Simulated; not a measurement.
Two structures of CH3FO2, closed shell, reached by relaxing down either side of one saddle point (PBE0-D4/def2-TZVP). Energies are electronic, without zero-point energy. Computed with an electronic-structure code (basis: def2-TZVPP and def2-QZVPP); correlated methods freeze the cores. Extrapolation: Hartree–Fock as exp(−7.88 √X), correlation as X^−2.97. First:

```
7
angstrom
H 0.0061 -0.9866 -0.6295
O 0.6263 -0.3038 -0.9686
C 0.5457 0.7566 -0.2002
H 1.2204 1.5520 -0.5358
O -0.1743 0.8745 0.7674
H -0.9928 -0.5007 0.9162
F -1.2315 -1.3921 0.6505
```

Second:

```xyz
7
angstrom
H -0.3940 -1.3395 -0.3555
O 0.6366 -0.2610 -0.9544
C 0.5695 0.7234 -0.2506
H 1.1711 1.6212 -0.4310
O -0.2059 0.8617 0.7986
H -0.7232 0.0349 0.9193
F -1.0540 -1.6407 0.2736
```

(1) Which bonds change from the first to the second?

(2) Give the saddle point's structure and its height above each. (To be estimated.)

The T1 diagnostic stays at or below 0.017.

Results:

(1) CH₂O₂ ([O][CH][OH]) + HF → CH₂O₂ ([O][CH][OH]) + HF; bonds formed: H1–F7, O5–H6; bonds broken: H1–O2, H6–F7.

(2) The calculation gives: 10.79 kcal/mol above the first and 10.79 kcal/mol above the second (CCSD(T) at an estimated basis limit (MP2 extrapolated from triple and quadruple zeta, plus CCSD(T) − MP2 in triple zeta)).
H1  (-0.182, -1.055, -0.439)
O2  (0.569, -0.353, -0.928)
C3  (0.511, 0.678, -0.207)
H4  (1.150, 1.526, -0.465)
O5  (-0.244, 0.784, 0.797)
H6  (-0.778, -0.220, 0.827)
F7  (-1.025, -1.361, 0.415)
(Å)

Labels in which every atom is bracketed show which atoms are joined, not bond orders.

For scale, one of the runs: CCSD(T)/def2-TZVPP, 166 basis functions, launched by `dft run in.yaml --threads 2 --pin off --events-out ev --progress --plain --max-ram 4352MiB`. Hardware: 2 CPU threads of an Arm Neoverse V1, shared host. Wall time 49 s; peak host memory 1.5 GiB.
